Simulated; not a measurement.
C4H6, singlet: reading a ladder of total energies

Geometry: MP2(full)/6-31G*, from the G2/97 set.

```xyz
10

C     0.0000    0.0000    0.3050
C     0.0000   -0.7679   -0.9421
C     0.0000    0.7679   -0.9421
C     0.0000    0.0000    1.6300
H    -0.9128   -1.2718   -1.2493
H     0.9128   -1.2718   -1.2493
H     0.9128    1.2718   -1.2493
H    -0.9128    1.2718   -1.2493
H     0.0000   -0.9269    2.1956
H     0.0000    0.9269    2.1956
```

Basis 6-31G* (Cartesian d functions). Only valence electrons are correlated (noble-gas cores frozen), which leaves 22 electrons in 68 orbitals. Prefix R: restricted or restricted open-shell reference.

Full CI isn't at hand for all of this; RCCSDT(Q) serves as the reference, and is uncertain by about the last step of the cluster series.

Runs differ by some tens of microhartree through their thresholds, so steps under 0.03 kcal/mol mean nothing.

```
    level  total energy (hartree)
      RHF             -154.886506
     RMP2             -155.396686
    RCCSD             -155.436783
 RCCSD(T)             -155.456783
   RCCSDT             -155.457566
RCCSDT(Q)             -155.458687
```

Question: What is the correlation energy at RCCSDT(Q), and what share of it do RMP2 and RCCSD(T) recover?

Answer: E(corr) = -155.458687 − (-154.886506) = -0.572181 hartree = -15.570 eV. RMP2: -0.510180 / -0.572181 = 89.16 %. RCCSD(T): -0.570277 / -0.572181 = 99.67 %.

Question: By how many kcal/mol does RCCSD(T) miss RCCSDT(Q) (1 hartree = 627.509 kcal/mol), and which steps make up the rest?

Answer: -155.456783 − (-155.458687) = 0.001904 hartree = 1.19 kcal/mol. Steps: RCCSDT − RCCSD(T) = -0.49, RCCSDT(Q) − RCCSDT = -0.70 kcal/mol. Differences between like states or geometries often cancel part of this.

Time and hardware: 17 timed runs behind this (inputs of 10 atoms) took 0.92 to 21 s of wall time each (median 2.4 s), on 1 to 2 threads of AMD EPYC 7R13, plus one NVIDIA H100 GPU for 4 of the runs. Among them: CCSD(T)/6-31G*, 2.3 s on one thread; CCSDT(Q)/6-31G*, 21 s on one NVIDIA H100 GPU, with 2 threads. Each time covers all that its run computed. The hosts and some GPUs were shared, and the program was a development build.
